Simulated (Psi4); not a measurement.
**HOF (hypofluorous acid) at MP2/6-31G(d) (density fitting for correlation, spherical functions, ints tolerance 1e-06, sweep point 3)**

What is the vertical electron affinity of HOF (hypofluorous acid) at MP2/6-31G* (density fitting for correlation, spherical functions, ints tolerance 1e-06, sweep point 3)? 

The calculation is run with Psi4 1.11.

4 further runs of the same task are left out: 4 set aside as unsound or not needed.

## (1) The structure to begin with

HOF has 3 atoms, charge 0, and is taken as a singlet. As SMILES, `OF`. The shape is that of a PBE0-D4/def2-TZVP optimisation.

Bond lengths: O1–F2 1.406 Å, O1–H3 0.969 Å. Angles: F2–O1–H3 99.1°.

## (2) A single-point energy at MP2/6-31G(d) (density fitting for correlation, spherical functions, ints tolerance 1e-06, sweep point 3)

The input, fho.inp:

```
memory 1.6 GB

molecule system {
  0 1
  O      0.81369717    -0.39748499     0.40880445
  F     -0.41934912     1.91735392    -0.02074919
  H     -0.39436694    -1.51986893    -0.38805526
  units au
  symmetry c1
}

set {
  basis           6-31G*
  puream          true
  scf_type        direct
  num_frozen_docc 2
  ints_tolerance  1e-06
  maxiter         60
}

e, wfn = energy('mp2', return_wfn=True)
```

On the command line:

```sh
$ psi4 fho.inp fho.out -n 1
```

fho.out:

```text
[...]
  Running in c1 symmetry.
[...]
  Nuclear repulsion =   34.062701197293578
[...]
  Multiplicity = 1
[...]
  Nalpha       = 9
  Nbeta        = 9
[...]
    Number of basis functions: 30
[...]
   @DF-RHF iter   1:  -174.69783215690461   -6.63790e-01   8.07781e-03 DIIS/ADIIS
[...]
   @RHF iter  20:  -174.72568508360430    5.68434e-14   2.60322e-09 DIIS
[...]
    Orbital Energies [Eh]
    ---------------------
    Doubly Occupied:
       1A    -26.341160     2A    -20.689585     3A     -1.647850
       4A     -1.305072     5A     -0.773914     6A     -0.719069
       7A     -0.683480     8A     -0.595005     9A     -0.531067
[...]
  @RHF Final Energy:  -174.72568508360430
   => Energetics <=
    Nuclear Repulsion Energy =             34.0627011972935776
    One-Electron Energy =                -311.0043655278430492
    Two-Electron Energy =                 102.2159792469451816
    Total Energy =                       -174.7256850836043043
[...]
 Multipole Moments:
 ------------------------------------------------------------------------------------
     Multipole            Electronic (a.u.)      Nuclear  (a.u.)        Total (a.u.)
 ------------------------------------------------------------------------------------
 L = 1.  Multiply by 2.5417464519 to convert [e a0] to [Debye]
 Dipole X            :         -0.3974036           -0.0741923           -0.4715959
 Dipole Y            :          0.9859793           -1.7197104           -0.7337310
 Dipole Z            :         -0.0000000           -0.0000000           -0.0000000
 Magnitude           :                                                    0.8722178
[...]
```

Wall time 2.9 s (1 thread of Intel Xeon at 2.70GHz, shared host); peak memory 0.19 GiB.

## (3) The doublet anion, same level

The input, job.in:

```
memory 1600 MB

molecule system {
  -1 2
  O      0.81369717    -0.39748499     0.40880445
  F     -0.41934912     1.91735392    -0.02074919
  H     -0.39436694    -1.51986893    -0.38805526
  units au
  symmetry c1
}

set {
  basis 6-31G*
  reference uhf
  puream true
  scf_type direct
  num_frozen_docc 2
  ints_tolerance 1e-06
  maxiter 100
}

e_tot = energy('mp2')
print_variables()
```

On the command line:

```sh
$ psi4 -i job.in -o job.out -n 1
```

job.out:

```text
[...]
  Running in c1 symmetry.
[...]
  Nuclear repulsion =   34.062701197293578
[...]
  Multiplicity = 2
[...]
  Nalpha       = 10
  Nbeta        = 9
[...]
    Number of basis functions: 30
[...]
   @DF-UHF iter   1:  -174.48064425813300   -4.46602e-01   1.73605e-02 ADIIS/DIIS
[...]
   @UHF iter  27:  -174.59135560038641   -1.05160e-12   7.62957e-09 DIIS
[...]
   @S^2 Observed:                7.592073288E-01
[...]
    Orbital Energies [Eh]
    ---------------------
    Alpha Occupied:
       1A    -25.850085     2A    -20.209623     3A     -1.251781
       4A     -0.926945     5A     -0.414088     6A     -0.334397
       7A     -0.293216     8A     -0.181892     9A     -0.110648
      10A      0.053760
    Alpha Virtual:
      11A      0.516072    12A      1.345586    13A      1.478093
      14A      1.501867    15A      1.552365    16A      1.866416
      17A      1.899433    18A      1.902617    19A      1.942009
      20A      2.198755    21A      2.213440    22A      2.322526
      23A      2.387750    24A      2.536077    25A      2.602360
[...]
  @UHF Final Energy:  -174.59135560038641
   => Energetics <=
    Nuclear Repulsion Energy =             34.0627011972935776
    One-Electron Energy =                -318.8188978030105432
    Two-Electron Energy =                 110.1648410053305582
    Total Energy =                       -174.5913556003864073
  UHF NO Occupations:
  HONO-2 :    8  A 1.9992060
  HONO-1 :    9  A 1.9974446
[...]
 Multipole Moments:
 ------------------------------------------------------------------------------------
     Multipole            Electronic (a.u.)      Nuclear  (a.u.)        Total (a.u.)
 ------------------------------------------------------------------------------------
 L = 1.  Multiply by 2.5417464519 to convert [e a0] to [Debye]
 Dipole X            :         -0.3850289           -0.0741923           -0.4592212
 Dipole Y            :          1.5775337           -1.7197104           -0.1421767
 Dipole Z            :          0.0000000           -0.0000000            0.0000000
 Magnitude           :                                                    0.4807269
[...]
```

Wall time 3.6 s (1 thread of Intel Xeon at 2.70GHz, shared host); peak memory 0.19 GiB.

## (4) Outcome

At MP2/6-31G* (density fitting for correlation, spherical functions, ints tolerance 1e-06, sweep point 3), 2 core orbitals frozen:

| quantity | value |
| --- | --- |
| singlet HOF: total energy | -175.08237 Eh |
| singlet HOF: HOMO energy (Hartree–Fock orbitals) | -14.45 eV |
| singlet HOF: LUMO energy (Hartree–Fock orbitals) | 5.12 eV |
| singlet HOF: HOMO–LUMO gap (Hartree–Fock orbitals) | 19.57 eV |
| singlet HOF: correlation energy (2 core orbitals frozen) | -356.7 mEh |
| doublet anion: total energy | -174.94150 Eh |
| doublet anion: HOMO energy (Hartree–Fock orbitals) (highest over α and β) | 1.46 eV |
| doublet anion: LUMO energy (Hartree–Fock orbitals) (lowest over α and β) | 14.04 eV |
| doublet anion: correlation energy (2 core orbitals frozen) | -350.1 mEh |
| doublet anion: ⟨S²⟩ of the reference determinant | 0.759 |
| vertical electron affinity (to the doublet anion) | -3.833 eV |

The anion lies 3.83 eV (370 kJ/mol) above the neutral: the electron isn't bound at this level, and such a value depends on the basis. Without diffuse functions anions come out too high. The HOMO (doublet anion) lies at positive energy, 1.46 eV: the electron is unbound at this level or held by a compact basis; values depend on the basis.
